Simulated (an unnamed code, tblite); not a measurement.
Polycrystal shear modulus (GPa) of solids drawn from the class of tetrahedrally bonded semiconductors and semimetals, at two levels: GFN2-xTB tight binding with its D4 term, in tblite, supercell at the zone centre, Fermi filling at 1000 K (free energies), no spin polarisation (tblite), and PBE (unnamed code, plane waves, PAW).

```csv
solid,GFN2-xTB,PBE,shift (%)
zinc-blende GaP,20.2,51.3,+154
zinc-blende CuCl,11.8,11.0,-6.8
cubic BN,342,381,+11.4
zinc-blende AlAs,23.0,39.9,+73
2H-SiC,114,184,+61
zinc-blende BAs,95.7,126,+32
zinc-blende GaAs,14.8,40.7,+175
zinc-blende GaN (metastable phase),78.1,103,+32
zinc-blende AlP,21.0,46.9,+123
zinc-blende CuI,12.2,15.2,+25
```

The shifts run from -6.8 % to +175 %, with a median of +47 %.

Of 10 rows, PBE is the larger in 9 and the smaller in 1.

The unnamed code's runs of these crystals have no spin polarisation.

Spin–orbit coupling is left out, also for the solids with elements from indium on (zinc-blende CuI); its size isn't shown.

Each level is taken at its own relaxed cell, except zinc-blende CuI under GFN2-xTB, which is taken at an unrelaxed starting cell, so its shift also holds the effect of that cell. Caveats: the method was fitted mainly to molecules (GFN2-xTB: zinc-blende GaP, zinc-blende CuCl, cubic BN, zinc-blende AlAs, 2H-SiC, zinc-blende BAs and 4 more); the run uses a supercell at the zone centre in place of a k mesh (GFN2-xTB: zinc-blende GaP, zinc-blende CuCl, cubic BN, zinc-blende AlAs, 2H-SiC, zinc-blende BAs and 4 more). The unnamed code's density-functional and Hartree–Fock values are scalar-relativistic unless marked +SOC, with PAW data made under PBE.
